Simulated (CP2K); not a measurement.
# CH2NO (SMILES [NH]C=O): a chain of runs, part 2 of 2

CP2K 2026.2.

## (3) Molecular dynamics at MNDOD (NVT dynamics, thermostat NOSE) (run 2)

molecule.xyz reads:

```xyz
5

N      6.573065     7.750773     6.433959
C      7.726876     7.164488     7.002738
O      7.971808     5.956986     6.928255
H      5.979884     7.088276     5.968152
H      8.385285     7.889927     7.517752
```

job.inp reads:

```
&GLOBAL
  PROJECT job
  RUN_TYPE MD
  PRINT_LEVEL LOW
  SEED 4389
&END GLOBAL

&FORCE_EVAL
  METHOD Quickstep
  &DFT
    CHARGE 0
    MULTIPLICITY 2
    SPIN_POLARIZED T
    ! Quickstep
    &QS
      METHOD MNDOD
      EPS_DEFAULT 1.0E-10
      &SE
        &COULOMB
          CUTOFF [angstrom] 50
          RC_RANGE [angstrom] 0
        &END COULOMB
        &EXCHANGE
          CUTOFF [angstrom] 50
          RC_RANGE [angstrom] 0
        &END EXCHANGE
      &END SE
    &END QS
    &POISSON
      PERIODIC NONE
      POISSON_SOLVER ANALYTIC
    &END POISSON
    &SCF
      SCF_GUESS ATOMIC
      EPS_SCF 1.0E-06
      MAX_SCF 100
      &DIAGONALIZATION
        ALGORITHM STANDARD
      &END DIAGONALIZATION
      &MIXING
        METHOD DIRECT_P_MIXING
        ALPHA 0.4
      &END MIXING
    &END SCF
    &PRINT
      &MOMENTS
        PERIODIC F
        REFERENCE COM
        MAX_MOMENT 1
      &END MOMENTS
      &MULLIKEN OFF
      &END MULLIKEN
      &HIRSHFELD OFF
      &END HIRSHFELD
    &END PRINT
  &END DFT
  &SUBSYS
    ! vacuum box
    &CELL
      ABC [angstrom] 14.4 13.9 13.5
      PERIODIC NONE
    &END CELL
    &TOPOLOGY
      COORD_FILE_NAME molecule.xyz
      COORD_FILE_FORMAT XYZ
      &CENTER_COORDINATES
      &END CENTER_COORDINATES
    &END TOPOLOGY
  &END SUBSYS
&END FORCE_EVAL

&MOTION
  &MD
    ENSEMBLE NVT
    STEPS 50
    TIMESTEP 0.25
    TEMPERATURE 100
    &THERMOSTAT
      TYPE NOSE
      REGION GLOBAL
      &NOSE
        LENGTH 3
        TIMECON [fs] 50
      &END NOSE
    &END THERMOSTAT
  &END MD
  ! extra output
  &PRINT
    &TRAJECTORY
      &EACH
        MD 1
      &END EACH
    &END TRAJECTORY
    &FORCES ON
      &EACH
        MD 1
      &END EACH
    &END FORCES
    &RESTART OFF
    &END RESTART
    &RESTART_HISTORY OFF
    &END RESTART_HISTORY
  &END PRINT
&END MOTION
```

Launch:

```
$ OMP_NUM_THREADS=1 cp2k.psmp -i job.inp -o job.out
```

Standard output:

```text
CP2K| version string:                                       CP2K version 2026.2
 CP2K| Input file name                                                   job.inp

 GLOBAL| Basis set file name                                           BASIS_SET
 GLOBAL| Potential file name                                           POTENTIAL
 GLOBAL| Coordinate file name                                       molecule.xyz
 GLOBAL| Method name                                                        CP2K
 GLOBAL| Project name                                                        job
 GLOBAL| Run type                                                             MD
 GLOBAL| FFT library                                                       FFTW3
 GLOBAL| Diagonalization library                                       ScaLAPACK
 GLOBAL| Global print level                                                  LOW
 GLOBAL| Total number of message passing processes                             1
 GLOBAL| Number of threads for this process                                    1
 GLOBAL| CPU model name                          AMD EPYC 7R43 64-Core Processor

 GENERATE|  Preliminary Number of Bonds generated:                             0
 GENERATE|  Achieved consistency in connectivity generation.

                                   2008 - 2015

 SEMIEMPIRICAL|                             Coulomb Integral cutoff/taper values
 SEMIEMPIRICAL| Cutoff [a.u.]                                             94.486
 SEMIEMPIRICAL| Taper  [a.u.]                                             94.486
 SEMIEMPIRICAL| Range  [a.u.]                                              0.000

 SEMIEMPIRICAL|                            Exchange Integral cutoff/taper values
 SEMIEMPIRICAL| Cutoff [a.u.]                                             94.486
 SEMIEMPIRICAL| Taper  [a.u.]                                             94.486
 SEMIEMPIRICAL| Range  [a.u.]                                              0.000

 TOTAL NUMBERS AND MAXIMUM NUMBERS

  Total number of            - Atomic kinds:                                   4
                             - Atoms:                                          5
                             - Shell sets:                                     8
                             - Shells:                                         8
                             - Primitive Cartesian functions:                 48
                             - Cartesian basis functions:                     14
                             - Spherical basis functions:                     14

  Maximum angular momentum of the orbital basis functions:                     1

 SCF PARAMETERS         Density guess:                                    ATOMIC
                        --------------------------------------------------------
                        max_scf:                                             100
                        max_scf_history:                                       0
                        max_diis:                                              4
                        --------------------------------------------------------
                        eps_scf:                                        1.00E-06
                        eps_scf_history:                                0.00E+00
                        eps_diis:                                       1.00E-01
                        eps_eigval:                                     1.00E-05
                        --------------------------------------------------------
                        level_shift [a.u.]:                             0.000000
                        --------------------------------------------------------
                        Mixing method:                           DIRECT_P_MIXING
                        --------------------------------------------------------
                        No outer SCF

 MD_PAR| Molecular dynamics protocol (MD input parameters)
 MD_PAR| Ensemble type                                                       NVT
 MD_PAR| Number of time steps                                                 50
 MD_PAR| Time step [fs]                                                 0.250000
 MD_PAR| Temperature [K]                                              100.000000
 MD_PAR| Temperature tolerance [K]                                      0.000000
 MD_PAR| Print MD information every                                    1 step(s)
 MD_PAR| File type   Print frequency [steps]                          File names
 MD_PAR| Coordinates          1                                    job-pos-1.xyz
 MD_PAR| Velocities           1                                    job-vel-1.xyz
 MD_PAR| Energies             1                                       job-1.ener
 MD_PAR| Dump                20                                    job-1.restart

 ROT| Rotational analysis information
 ROT| Principal axes and moments of inertia [a.u.]
 ROT|                           1                   2                   3
 ROT| Eigenvalues      4.66990894070E+04   2.73012431495E+05   3.19711518569E+05
 ROT|      x              0.627468820970      0.598107275187      0.498548459107
 ROT|      y             -0.743011819420      0.651398294553      0.153667491860
 ROT|      z              0.232843971173      0.466848957610     -0.853132894611
 ROT| Number of rotovibrational vectors                                        6

[... 67 lines left out ...]
  *** SCF run converged in    18 steps ***
[... 69 lines left out ...]
  *** SCF run converged in    15 steps ***
[... 62 lines left out ...]
  *** SCF run converged in     4 steps ***
[... 67 lines left out ...]
  *** SCF run converged in     9 steps ***
[... 63 lines left out ...]
  *** SCF run converged in     5 steps ***
[... 67 lines left out ...]
  *** SCF run converged in     9 steps ***
[... 64 lines left out ...]
  *** SCF run converged in     6 steps ***
[... 66 lines left out ...]
  *** SCF run converged in     8 steps ***
[... 66 lines left out ...]
  *** SCF run converged in     8 steps ***
[... 66 lines left out ...]
  *** SCF run converged in     8 steps ***
[... 66 lines left out ...]
  *** SCF run converged in     8 steps ***
[... 66 lines left out ...]
  *** SCF run converged in     8 steps ***
[... 66 lines left out ...]
  *** SCF run converged in     8 steps ***
[... 64 lines left out ...]
  *** SCF run converged in     6 steps ***
[... 66 lines left out ...]
  *** SCF run converged in     8 steps ***
[... 62 lines left out ...]
  *** SCF run converged in     4 steps ***
[... 67 lines left out ...]
  *** SCF run converged in     9 steps ***
[... 64 lines left out ...]
  *** SCF run converged in     6 steps ***
[... 66 lines left out ...]
  *** SCF run converged in     8 steps ***
[... 61 lines left out ...]
  *** SCF run converged in     3 steps ***
[... 64 lines left out ...]
  *** SCF run converged in     6 steps ***
[... 92 lines left out ...]
  Step     Update method      Time    Convergence         Total energy    Change
[... 64 lines left out ...]
  Step     Update method      Time    Convergence         Total energy    Change
[... 64 lines left out ...]
  Step     Update method      Time    Convergence         Total energy    Change
[... 67 lines left out ...]
  Step     Update method      Time    Convergence         Total energy    Change
[... 62 lines left out ...]
  Step     Update method      Time    Convergence         Total energy    Change
[... 64 lines left out ...]
  Step     Update method      Time    Convergence         Total energy    Change
[... 64 lines left out ...]
  Step     Update method      Time    Convergence         Total energy    Change
[... 67 lines left out ...]
  Step     Update method      Time    Convergence         Total energy    Change
[... 63 lines left out ...]
  Step     Update method      Time    Convergence         Total energy    Change
[... 64 lines left out ...]
  Step     Update method      Time    Convergence         Total energy    Change
[... 64 lines left out ...]
  Step     Update method      Time    Convergence         Total energy    Change
[... 67 lines left out ...]
  Step     Update method      Time    Convergence         Total energy    Change
[... 64 lines left out ...]
  Step     Update method      Time    Convergence         Total energy    Change
[... 66 lines left out ...]
  Step     Update method      Time    Convergence         Total energy    Change
[... 66 lines left out ...]
  Step     Update method      Time    Convergence         Total energy    Change
[... 66 lines left out ...]
  Step     Update method      Time    Convergence         Total energy    Change
[... 64 lines left out ...]
  Step     Update method      Time    Convergence         Total energy    Change
[... 67 lines left out ...]
  Step     Update method      Time    Convergence         Total energy    Change
[... 62 lines left out ...]
  Step     Update method      Time    Convergence         Total energy    Change
[... 62 lines left out ...]
  Step     Update method      Time    Convergence         Total energy    Change
[... 66 lines left out ...]
  Step     Update method      Time    Convergence         Total energy    Change
[... 63 lines left out ...]
  Step     Update method      Time    Convergence         Total energy    Change
[... 6 lines left out ...]
  *** SCF run converged in     4 steps ***

  Core-core repulsion energy [eV]:                            787.01746325081206
  Core Hamiltonian energy [eV]:                             -1105.20201773158078
  Two-electron integral energy [eV]:                         -731.63678209406419
  Electronic energy [eV]:                                   -1471.02040877861259

  Total energy [eV]:                                         -684.00294552780065

  Atomic reference energy [eV]:                               684.15993481706266
  Heat of formation [kcal/mol]:                                 3.62025930095523

 SE_DIPOLE| Dipole type                                             non-periodic
 SE_DIPOLE| Moment [a.u.]           0.03343308      -0.29974176       0.04439535
 SE_DIPOLE| Moment [Debye]          0.08497840      -0.76186748       0.11284171
 SE_DIPOLE| Derivative [a.u.]      -0.00003930      -0.00002536       0.00002779

 ENERGY| Total FORCE_EVAL ( QS ) energy [hartree]            -25.136646821551373

 MD| ***************************************************************************
 MD| Step number                                                              49
 MD| Time [fs]                                                         12.250000
 MD| Conserved quantity [hartree]                            -0.251354970468E+02
 MD| ---------------------------------------------------------------------------
 MD|                                          Instantaneous             Averages
 MD| CPU time per MD step [s]                      0.022262             0.034049
 MD| Energy drift per atom [K]           0.285806512610E-01   0.192979244190E-01
 MD| Potential energy [hartree]         -0.251366468216E+02  -0.251368170731E+02
 MD| Kinetic energy [hartree]            0.108638311916E-02   0.120875468344E-02
 MD| Temperature [K]                              76.233833            84.820908
 MD| ***************************************************************************
 MD| Estimated peak process memory after this step [MiB]                     189

 --------------------------
 MD STEP:           50 / 50
 --------------------------

 Extrapolation method: ASPC

 Spin 1

 Number of electrons:                                                          9
 Number of occupied orbitals:                                                  9
 Number of molecular orbitals:                                                 9

 Spin 2

 Number of electrons:                                                          8
 Number of occupied orbitals:                                                  8
 Number of molecular orbitals:                                                 8

 Number of orbital functions:                                                 14
 Number of independent orbital functions:                                     14

 SCF WAVEFUNCTION OPTIMIZATION

  Step     Update method      Time    Convergence         Total energy    Change
  ------------------------------------------------------------------------------
     1 P_Mix/Diag. 0.40E+00    0.0     0.00000348       -25.1366492295 -2.51E+01
     2 P_Mix/Diag. 0.40E+00    0.0     0.00000290       -25.1366492296 -4.99E-11
     3 DIIS/Diag.  0.29E-06    0.0     0.00000208       -25.1366492296 -3.93E-11
     4 DIIS/Diag.  0.66E-06    0.0     0.00000150       -25.1366492297 -8.04E-11
     5 DIIS/Diag.  0.89E-06    0.0     0.00000122       -25.1366492297  2.36E-11
     6 DIIS/Diag.  0.74E-06    0.0     0.00000076       -25.1366492297 -1.74E-11

  *** SCF run converged in     6 steps ***

  Core-core repulsion energy [eV]:                            787.02516623751603
  Core Hamiltonian energy [eV]:                             -1105.22624219709496
  Two-electron integral energy [eV]:                         -731.60387019419329
  Electronic energy [eV]:                                   -1471.02817729419166

  Total energy [eV]:                                         -684.00301105667552

  Atomic reference energy [eV]:                               684.15993481706266
  Heat of formation [kcal/mol]:                                 3.61874816908248

 SE_DIPOLE| Dipole type                                             non-periodic
 SE_DIPOLE| Moment [a.u.]           0.03297674      -0.30012366       0.04559363
 SE_DIPOLE| Moment [Debye]          0.08381849      -0.76283817       0.11588743
 SE_DIPOLE| Derivative [a.u.]      -0.00004343      -0.00002821       0.00002451

 ENERGY| Total FORCE_EVAL ( QS ) energy [hartree]            -25.136649229699866

 MD| ***************************************************************************
 MD| Step number                                                              50
 MD| Time [fs]                                                         12.500000
 MD| Conserved quantity [hartree]                            -0.251354970802E+02
 MD| ---------------------------------------------------------------------------
 MD|                                          Instantaneous             Averages
 MD| CPU time per MD step [s]                      0.029616             0.033961
 MD| Energy drift per atom [K]           0.264663294982E-01   0.194412925205E-01
 MD| Potential energy [hartree]         -0.251366492297E+02  -0.251368137162E+02
 MD| Kinetic energy [hartree]            0.109100004229E-02   0.120639959062E-02
 MD| Temperature [K]                              76.557812            84.655646
 MD| ***************************************************************************
 MD| Estimated peak process memory after this step [MiB]                     189

 MEMORY| Estimated peak process memory [MiB]                                 189

 -------------------------------------------------------------------------------
 -                                                                             -
 -                                T I M I N G                                  -
 -                                                                             -
 -------------------------------------------------------------------------------
 SUBROUTINE                       CALLS  ASD         SELF TIME        TOTAL TIME
                                MAXIMUM       AVERAGE  MAXIMUM  AVERAGE  MAXIMUM
 CP2K                                 1  1.0    0.006    0.006    1.722    1.722
 qs_mol_dyn_low                       1  2.0    0.007    0.007    1.706    1.706
 qs_forces                           51  4.0    0.005    0.005    1.503    1.503
 velocity_verlet                     50  3.0    0.010    0.010    1.451    1.451
 qs_energies                         51  5.0    0.003    0.003    1.397    1.397
 scf_env_do_scf                      51  6.0    0.002    0.002    1.198    1.198
 scf_env_do_scf_inner_loop          361  7.0    0.023    0.023    1.195    1.195
 qs_scf_new_mos                     361  8.0    0.005    0.005    0.877    0.877
 calculate_dm_sparse                822  9.0    0.002    0.002    0.544    0.544
 cp_dbcsr_plus_fm_fm_t              822 10.0    0.008    0.008    0.540    0.540
 dbcsr_multiply_generic             822 11.0    0.029    0.029    0.436    0.436
 rebuild_ks_matrix                  412  8.6    0.001    0.001    0.268    0.268
 build_se_fock_matrix               412  9.6    0.006    0.006    0.267    0.267
 qs_ks_update_qs_env                361  8.0    0.002    0.002    0.227    0.227
 build_fock_matrix_coulomb          412 10.6    0.042    0.042    0.216    0.216
 -------------------------------------------------------------------------------

 -------------------------------------------------------------------------------
```

Run time: 2.9 s. Hardware: 1 thread of AMD EPYC 7R43 (Zen 3), shared host; peak memory 0.18 GiB.

Steps, from the record of the run:

```csv
step,potential energy change (eV),largest force (eV/Å),temperature (K)
0,0.0000,0.0085,100
3,0.0005,0.1938,99
6,0.0017,0.3517,96
9,0.0030,0.4487,93
12,0.0039,0.4747,91
15,0.0045,0.4383,90
18,0.0052,0.3692,89
21,0.0065,0.3476,86
24,0.0081,0.4280,82
27,0.0095,0.4840,79
30,0.0102,0.5059,78
33,0.0102,0.4908,78
36,0.0099,0.4443,79
39,0.0100,0.4330,79
42,0.0106,0.4973,78
45,0.0114,0.5278,77
48,0.0118,0.5005,76
50,0.0117,0.4483,77
```

## (4) Outcome

What follows sums up all 2 parts.

| quantity | value |
| --- | --- |
| run 1, MNDOD: total energy at the end | -25.13708 Eh |
| run 1, MNDOD: dipole moment | 0.75 D |
| run 1, MNDOD: heat of formation | 3.3 kcal/mol |
| run 2, MNDOD: potential energy of the last frame | -25.13665 Eh |

**Reading.** The optimisation (run 1, MNDOD) took 5 steps. The run spans only 12 fs, so it is not equilibrated: the temperature averages 78 K over its second half, against 100 K at the start.
